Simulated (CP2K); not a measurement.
# B3LYP/cc-pVTZ run of MgCl2 (SMILES [Cl][Mg][Cl])

What is the energy change on altering one bond length of MgCl2 at B3LYP/cc-pVTZ? 

The calculation is run with CP2K 2026.2.

## Step 1: The molecule

The species is MgCl2 (3 atoms), meant as a singlet with charge 0. SMILES: `[Cl][Mg][Cl]`. The shape is that of a PBE0-D4/def2-TZVP optimisation.

Bond lengths: Cl1–Mg2 2.169 Å, Mg2–Cl3 2.169 Å. Angles: Cl1–Mg2–Cl3 179.9°.

## Step 2: A single-point energy at B3LYP/cc-pVTZ

Input file gas.inp:

```
&global
   project gas
   run_type ENERGY
   print_level MEDIUM
&end

&force_eval
   method QS
   &dft
      basis_set_file_name ./cc_pvtz.basis
      potential_file_name POTENTIAL
      &qs
         method GAPW
         eps_default 1.0E-10
      &end
      &mgrid
         cutoff 280
         rel_cutoff 50
         ngrids 4
      &end
      &poisson
         periodic NONE
         poisson_solver MULTIPOLE
      &end
      &scf
         scf_guess ATOMIC
         eps_scf 1.0E-07
         max_scf 150
         added_mos 5
         &diagonalization
            algorithm STANDARD
         &end
         &mixing
            method DIRECT_P_MIXING
            alpha 0.4
         &end
      &end
      &xc
         &xc_functional
            &hyb_gga_xc_b3lyp
            &end
         &end
         &hf
            fraction 0.2
            &screening
               eps_schwarz 1.0E-10
            &end
            &memory
               max_memory 1050
            &end
         &end
      &end
      &print
         &moments
            periodic F
            reference COM
            max_moment 1
         &end
         &mo ON
            energies T
            occupation_numbers T
            ndigits 6
            &each
               qs_scf 0
            &end
            add_last NUMERIC
         &end
         &lowdin ON
         &end
         &hirshfeld OFF
         &end
      &end
   &end
   &subsys
      &cell
         abc 10.3 13.5 10.3
         periodic NONE
      &end
      &coord
         Cl     5.617150     8.814600     5.623400
         Mg     5.147850     6.750600     5.149500
         Cl     4.682850     4.685400     4.676600
      &end
      &kind Cl
         basis_set cc-pVTZ
         potential ALL
         lebedev_grid 194
         radial_grid 100
      &end
      &kind Mg
         basis_set cc-pVTZ
         potential ALL
         lebedev_grid 194
         radial_grid 100
      &end
   &end
&end
```

Launch:

```console
$ OMP_NUM_THREADS=1 cp2k.psmp -i gas.inp -o gas.out
```

The log of the run:

```text
CP2K| version string:                                       CP2K version 2026.2
[...]
 GLOBAL| Method name                                                        CP2K
[...]
 GLOBAL| Run type                                                         ENERGY
[...]
 DFT| Spin restricted Kohn-Sham (RKS) calculation                            RKS
 DFT| Multiplicity                                                             1
[...]
 DFT| Charge                                                                   0
[...]
 FUNCTIONAL| HYB_GGA_XC_B3LYP:
[...]
 QS| Method:                                                                GAPW
[...]
 QS| Density cutoff [a.u.]:                                                140.0
[...]
 QS| Relative density cutoff [a.u.]:                                        25.0
[...]
                             - Atoms:                                          3
[...]
                             - Spherical basis functions:                    102
[...]
 Number of electrons:                                                         46
[...]
     1 P_Mix/Diag. 0.40E+00   61.6     1.49016702     -1120.7899274519 -1.12E+03
[...]
    16 DIIS/Diag.  0.28E-07    2.2     0.00000008     -1120.7319080951 -2.27E-13
  *** SCF run converged in    16 steps ***
[...]
  Overlap energy of the core charge distribution:               0.00000000000000
  Self energy of the core charge distribution:               -590.25057261171469
  Core Hamiltonian energy:                                   -552.27524226359094
  Hartree energy:                                              82.02196868119523
  Exchange-correlation energy:                                -11.31414051350247
  Hartree-Fock Exchange energy:                               -14.24043633769921
[...]
                     Mulliken Population Analysis
 #  Atom  Element  Kind  Atomic population                           Net charge
       1     Cl       1         17.344401                             -0.344401
       2     Mg       2         11.311207                              0.688793
       3     Cl       1         17.344392                             -0.344392
 # Total charge                             46.000000                  0.000000
[...]
  Dipole moment [Debye]
    X= -0.1063391E-01 Y=  0.2924028E-02 Z= -0.2474057E-02  Total=      0.0113027
 ENERGY| Total FORCE_EVAL ( QS ) energy [hartree]          -1120.731908095074232
[...]
```

It took 95 s on 1 thread of Arm Neoverse V1, shared host; peak memory 0.82 GiB.

## Step 3: The distorted shape, same level

Input file job.inp:

```
&GLOBAL
    PROJECT_NAME job
    RUN_TYPE ENERGY
    PRINT_LEVEL MEDIUM
&END GLOBAL

&FORCE_EVAL
    METHOD QUICKSTEP
    &DFT
        BASIS_SET_FILE_NAME ./cc_pvtz.basis
        POTENTIAL_FILE_NAME POTENTIAL
        CHARGE 0
        MULTIPLICITY 1
        # Quickstep
        &QS
            METHOD GAPW
            EPS_DEFAULT 1.0E-10
        &END QS
        # plane-wave cutoff in Ry
        &MGRID
            CUTOFF 280
            REL_CUTOFF 50
            NGRIDS 4
        &END MGRID
        # isolated system
        &POISSON
            PERIODIC NONE
            POISSON_SOLVER MULTIPOLE
        &END POISSON
        # self-consistent field
        &SCF
            SCF_GUESS ATOMIC
            EPS_SCF 1.0E-07
            MAX_SCF 150
            ADDED_MOS 10
            &DIAGONALIZATION
                ALGORITHM STANDARD
            &END DIAGONALIZATION
            &MIXING
                METHOD DIRECT_P_MIXING
                ALPHA 0.4
            &END MIXING
        &END SCF
        # exchange and correlation
        &XC
            &XC_FUNCTIONAL
                &HYB_GGA_XC_B3LYP
                &END HYB_GGA_XC_B3LYP
            &END XC_FUNCTIONAL
            &HF
                FRACTION 0.2
                &SCREENING
                    EPS_SCHWARZ 1.0E-10
                    SCREEN_ON_INITIAL_P F
                &END SCREENING
                &INTERACTION_POTENTIAL
                    POTENTIAL_TYPE COULOMB
                &END INTERACTION_POTENTIAL
                &MEMORY
                    MAX_MEMORY 1050
                &END MEMORY
            &END HF
        &END XC
        # extra output
        &PRINT
            &MOMENTS
                PERIODIC F
                REFERENCE COM
                MAX_MOMENT 1
            &END MOMENTS
            &MO ON
                ENERGIES T
                OCCUPATION_NUMBERS T
                NDIGITS 6
                &EACH
                    QS_SCF 0
                &END EACH
                ADD_LAST NUMERIC
            &END MO
            &LOWDIN ON
            &END LOWDIN
            &HIRSHFELD OFF
            &END HIRSHFELD
            &MO_MOLDEN ON
                NDIGITS 8
            &END MO_MOLDEN
        &END PRINT
    &END DFT
    &SUBSYS
        &CELL
            ABC [angstrom] 10.4 13.8 10.4
            PERIODIC NONE
        &END CELL
        &COORD
            UNIT bohr
            Cl     1.0090023     4.4456544     1.0206902
            Mg     0.1221538     0.5452597     0.1251490
            Cl    -0.8883603    -3.9427246    -0.9025332
        &END COORD
        &TOPOLOGY
            &CENTER_COORDINATES
            &END CENTER_COORDINATES
        &END TOPOLOGY
        &KIND Cl
            BASIS_SET cc-pVTZ
            POTENTIAL ALL
            LEBEDEV_GRID 194
            RADIAL_GRID 100
        &END KIND
        &KIND Mg
            BASIS_SET cc-pVTZ
            POTENTIAL ALL
            LEBEDEV_GRID 194
            RADIAL_GRID 100
        &END KIND
    &END SUBSYS
&END FORCE_EVAL
```

Launch:

```console
$ OMP_NUM_THREADS=1 cp2k.psmp -i job.inp > job.out 2>&1
```

The log of the run:

```text
CP2K| version string:                                       CP2K version 2026.2
[...]
 GLOBAL| Method name                                                        CP2K
[...]
 GLOBAL| Run type                                                         ENERGY
[...]
 DFT| Spin restricted Kohn-Sham (RKS) calculation                            RKS
 DFT| Multiplicity                                                             1
[...]
 DFT| Charge                                                                   0
[...]
 FUNCTIONAL| HYB_GGA_XC_B3LYP:
[...]
 QS| Method:                                                                GAPW
[...]
 QS| Density cutoff [a.u.]:                                                140.0
[...]
 QS| Relative density cutoff [a.u.]:                                        25.0
[...]
                             - Atoms:                                          3
[...]
                             - Spherical basis functions:                    102
[...]
 Number of electrons:                                                         46
[...]
     1 P_Mix/Diag. 0.40E+00   59.6     1.52374549     -1120.6891754447 -1.12E+03
[...]
    15 DIIS/Diag.  0.48E-07    2.2     0.00000006     -1120.7163697327 -1.14E-12
  *** SCF run converged in    15 steps ***
[...]
  Overlap energy of the core charge distribution:               0.00000000000000
  Self energy of the core charge distribution:               -590.25057261171469
  Core Hamiltonian energy:                                   -552.43072214039739
  Hartree energy:                                              82.15318017993796
  Exchange-correlation energy:                                -11.27837078568588
  Hartree-Fock Exchange energy:                               -14.22926484204836
[...]
                     Mulliken Population Analysis
 #  Atom  Element  Kind  Atomic population                           Net charge
       1     Cl       1         17.324297                             -0.324297
       2     Mg       2         11.221232                              0.778768
       3     Cl       1         17.454471                             -0.454471
 # Total charge                             46.000000                  0.000000
[...]
  Dipole moment [Debye]
    X=  0.2795244E+00 Y=  0.1276722E+01 Z=  0.2923713E+00  Total=      1.3392661
 ENERGY| Total FORCE_EVAL ( QS ) energy [hartree]          -1120.716369732690282
[...]
```

Wall time 92 s (1 thread of Arm Neoverse V1, shared host); peak memory 0.86 GiB.

## Step 4: Summary of results

At B3LYP/cc-pVTZ:

| quantity | value |
| --- | --- |
| first shape: total energy | -1120.73191 Eh |
| first shape: dipole moment | 0.01 D |
| first shape: HOMO energy | -8.65 eV |
| first shape: LUMO energy | -2.02 eV |
| first shape: HOMO–LUMO gap | 6.64 eV |
| distorted shape: total energy | -1120.71637 Eh |
| distorted shape: dipole moment | 1.34 D |
| distorted shape: HOMO energy | -8.07 eV |
| distorted shape: LUMO energy | -2.62 eV |
| distorted shape: HOMO–LUMO gap | 5.45 eV |
| energy change with the Mg2–Cl3 bond stretched from 2.169 to 2.494 Å | 0.423 eV |

What this shows: With the Mg2–Cl3 bond stretched from 2.169 to 2.494 Å the energy rises by 0.42 eV (9.8 kcal/mol). The first shape isn't relaxed at this level, so the change isn't measured from a minimum.
